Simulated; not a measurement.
The input, for the program:

```yaml
crystal:
  periodic: [false, false, false]
  atoms:
    - {symbol: Na, position_ang: [0.000000, 0.000000, 0.000000]}
    - {symbol: H, position_ang: [0.000000, 0.000000, -4.937166]}
    - {symbol: H, position_ang: [0.000000, 0.000000, 4.937166]}
basis:
  gaussian: {orbitals: "6-31++G**"}
total_charge: -1
magnetization: {spin_polarized: false, initial_magnetization: 8}
hamiltonian: {pseudopotentials: {relativity: none}}
correlation: {active_space: {window: {electrons: 2, orbitals: 9}}}
```

```sh
$ dft run in.yaml --threads 1 --pin off --events-out ev --progress --plain --max-ram 2393MiB
```

Task: How does this run end?

Result: Stopped by an error. The input was made wrong on purpose (far too many unpaired electrons), so the run isn't a sound calculation of what was asked.
```
303 factors; integrals over basis functions are off by at most 6.9e-4 eV
mean field evaluation 1: about -4341.7510 eV, gradient 1.2e1 eV
mean field evaluation 2: about -4341.8039 eV, gradient 1.1e1 eV
mean field evaluation 4: about -4344.3869 eV, gradient 4.2e0 eV
mean field evaluation 8: about -4344.4516 eV, gradient 2.5e0 eV
mean field evaluation 16: about -4344.9100 eV, gradient 4.1e-6 eV
mean field evaluation 32: about -4344.9088 eV, gradient 8.1e-2 eV
mean field evaluation 64: about -4344.9100 eV, gradient 1.2e-2 eV
mean field -4344.90996552 eV, -159.6724961472 hartree, gradient 4.1e-6 eV, S^2 20.000000; 8 other end points of the search recorded, 0 dependent functions left out
reference -4344.90996552 eV, -159.6724961472 hartree; 11, 3 occupied and 24, 32 virtual orbitals, 303 factors
Error: 2 electrons in 9 orbitals form no window around the highest filled level of the reference
```

Run time: the run behind this (3 atoms in its input) lasted 0.33 s of wall time on one thread of AMD EPYC 7B13. The host was shared, and the program was a development build.
